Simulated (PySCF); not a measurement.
**AlCl (aluminium monochloride) at r2SCAN/STO-6G**

Aim: the energy change on altering one bond length of AlCl (aluminium monochloride) at r2SCAN/STO-6G, from 2 runs. Input form: a Python script.

Program for the calculation: PySCF 2.14.0.

15 further runs of the same task are left out: 4 that didn't finish, 11 set aside as unsound or not needed.

### 1 The system as given

AlCl: 2 atoms, total charge 0, spin state singlet. SMILES: `[Al][Cl]`. The bond length is the measured one.

Bond lengths: Al1–Cl2 2.130 Å.

### 2 A single-point energy at r2SCAN/STO-6G

Input file run.py:

```python
from pyscf import gto, dft

molecule = gto.Mole()
molecule.atom = 'Al 0.000000 0.000000 0.000000; Cl 0.000000 0.000000 2.130113'
molecule.charge = 0
molecule.basis = 'sto-6g'
molecule.spin = 0
molecule.verbose = 3
molecule.max_memory = 1860
molecule.build()

calc0 = dft.RKS(molecule)
calc0.xc = 'r2scan'
calc0.conv_tol = 1e-10
calc0.grids.level = 5
calc0.kernel()
if not calc0.converged:
    calc0 = calc0.newton().run(calc0.mo_coeff, calc0.mo_occ)

e_final = calc0.e_tot
print('E(%s) = %.9f' % ('R2SCAN', e_final))
```

Launch:

```sh
$ OMP_NUM_THREADS=1 python run.py
```

Log:

```text
converged SCF energy = -700.103107565159
E(R2SCAN) = -700.103107565
```

Run time: 1.9 s. Hardware: 1 thread of Arm Neoverse V2, shared host; peak memory 0.18 GiB.

### 3 The distorted shape, same level

Input file run.py:

```python
from pyscf import gto, dft

mol = gto.M(
    atom=[
    ('Al', (0.000000, 0.000000, -1.065087)),
    ('Cl', (0.000000, 0.000000, 2.130113)),
],
    verbose=3,
    basis='sto-6g',
    max_memory=1860,
)

mf = dft.RKS(mol, xc='r2scan')
mf.conv_tol = 1e-10
mf.grids.level = 5
mf.kernel()
if not mf.converged:
    mf = mf.newton().run(mf.mo_coeff, mf.mo_occ)

e_final = mf.e_tot
print(f'total energy: {e_final:.8f} hartree')
```

Launch:

```sh
$ OMP_NUM_THREADS=1 python run.py
```

Log:

```text
converged SCF energy = -700.000857268521
total energy: -700.00085727 hartree
```

It took 2.6 s on 1 thread of Arm Neoverse V2, shared host; peak memory 0.18 GiB.

### 4 Results

Level: r2SCAN/STO-6G.

```
                                                           quantity          value
                                          first shape: total energy  -700.10311 Eh
                                         first shape: dipole moment         3.73 D
                                           first shape: HOMO energy       -2.51 eV
                                           first shape: LUMO energy        3.50 eV
                                         first shape: HOMO–LUMO gap        6.02 eV
                                      distorted shape: total energy  -700.00086 Eh
                                     distorted shape: dipole moment        10.02 D
                                       distorted shape: HOMO energy       -0.69 eV
                                       distorted shape: LUMO energy        1.28 eV
                                     distorted shape: HOMO–LUMO gap        1.97 eV
energy change with the Al1–Cl2 bond stretched from 2.130 to 3.195 Å       2.782 eV
```

What this shows: With the Al1–Cl2 bond stretched from 2.130 to 3.195 Å the energy rises by 2.78 eV (268 kJ/mol). The first shape isn't relaxed at this level, so the change isn't measured from a minimum. The minimal basis adds a large error of its own.
